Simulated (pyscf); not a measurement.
`[OH][Zr]([OH])([Cl])[Cl]` + `[NH3]` -> `[OH2]` + `[NH2][Zr]([OH])([Cl])[Cl]`, a four-centre exchange (singlet surface; O–Zr, H–N broken, H–O, N–Zr formed). PySCF, gas phase, ωB97X-D3(BJ)/def2-SVP geometries. Energies in kJ/mol from the separated reactants.

AM1 to PM7: differences of heats of formation from MOPAC, which are fitted to 298 K values and so differ in kind from electronic energies by zero-point and thermal terms. 

**Question.** Quick PM6 single points give ΔE‡ = 172.8 kJ/mol and ΔE = +142.1 kJ/mol. What does ωB97M-D3(BJ)/def2-TZVP give, and how far is the quick result from it?

**Answer.** ωB97M-D3(BJ)/def2-TZVP gives ΔE‡ = 38.8 kJ/mol and ΔE = +68.3 kJ/mol. PM6 lies 134.0 kJ/mol over it in the barrier and 73.8 kJ/mol over it in the reaction energy, so on this step it does not hold to within 12.6 kJ/mol. ωB97M-D3(BJ)/def2-TZVP has limits of its own. On the reactant side the descent ends in an adduct with a N–Zr contact, 95.5 kJ/mol under the separated species and 123.4 kJ/mol under the saddle at ωB97X-D3(BJ)/def2-TZVP. On the product side the descent ends in an adduct with a O–Zr contact, 61.5 kJ/mol under the separated species and 23.9 kJ/mol under the saddle at ωB97X-D3(BJ)/def2-TZVP. At ωB97M-D3(BJ) the saddle lies under the separated products, which points to a path from their complex (located at ωB97X-D3(BJ) alone), and parting the products costs more than the saddle. What is counted as formed (N–Zr) is already present as a longer contact in the reactant adduct; forming that adduct is a step of its own. What is counted as broken (O–Zr) persists as a longer contact in the product adduct; parting that adduct is a step of its own. At ωB97X-D3(BJ)/def2-TZVP the barrier from the zero used here is 27.9 kJ/mol. This is the saddle that the search found; another between the same sides may lie lower. In the def2 sets elements past Kr carry core potentials, without spin-orbit coupling.
